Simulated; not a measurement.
System: cubic ReO3. Method: PBE+SOC (PAW).

Output (set-up and result lines):

```
Crystal: 4 atoms, lattice volume = 54.873 Å³
Basis set: ecut = 520 eV, 1419 PW (Γ), exchange–correlation on 60×60×60 points (8 copies of the dense FFT grid, shifted against one another)
Bands: 42, of which v1, the nominal top of the filled ones, is band 33 counted from 1 (32 counted from 0)
Symmetry: 48 space group operations + 48 with time reversal
k-points: 120 of 2744
Initial density: superposition of atomic densities (chi_scale 0.1, normalization cell, long waves kept (reshape's long-wave potential 0.01 eV rms))
Functional: x = pbe(κ = 0.804, μ = 0.2195149727645171), c = pbe(β = 0.06672455060314922)
spin=Noncollinear: Kerker preconditioning applied to the charge; magnetization (m_x, m_y, m_z) channels mix plain (no charge-response kernel on spin).
SCF 1 converged in 11 iterations: F = -12596.536914 eV  dr2 = 3.18e-11
SCF converged after 11 iterations
Free energy (F): -12596.536914 eV
Internal energy: -12596.526872 eV  (E = F + TS)
E sigma→0 (E₀):  -12596.531893 eV
Fermi energy:    7.547100 eV
--- Forces (eV/Å), atoms counted from 1 ---
  atom   1  Re     0.00000000    -0.00000000     0.00000000
  atom   2  O      0.00000000     0.00000000     0.00000000
  atom   3  O     -0.00000000    -0.00000000    -0.00000000
  atom   4  O     -0.00000000     0.00000000     0.00000000
--- Stress (GPa, compression-positive) ---
       -4.554366       0.000000       0.000000
        0.000000      -4.554366       0.000000
        0.000000       0.000000      -4.554366
  P = ⅓ Tr σ = -4.5544 GPa (-45.544 kbar)
```

Task: Write an input file that could have produced this run (the log leaves some choices open).

Result: One answer among several that fit: 
Input:
```yaml
crystal:
  lattice:
    - [3.8000258451, 0.0, 0.0]
    - [0.0, 3.8000258451, 0.0]
    - [0.0, 0.0, 3.8000258451]
  atoms:
    - { symbol: Re, position: [0.0, 0.0, 0.0] }
    - { symbol: O, position: [0.5, 0.0, 0.0] }
    - { symbol: O, position: [0.0, 0.5, 0.0] }
    - { symbol: O, position: [0.0, 0.0, 0.5] }
basis:
  ecutwfc: 520
  ecutrho_ratio: 4
  xc_grid: 2
kpoints:
  mp_grid: { grid: [14, 14, 14] }
hamiltonian:
  xc: pbe
  dispersion: none
  pseudopotentials: { kind: paw }
scf:
  occupations: { method: fermi_dirac, width: 0.05 }
  convergence: { dr2_threshold: 0.0000000004 }
output:
  forces: true
  stress: true
  eigenvalues: true
magnetization:
  noncollinear: true
  spin_orbit: true
```

The cell is one volume of an energy–volume scan, off the minimum.
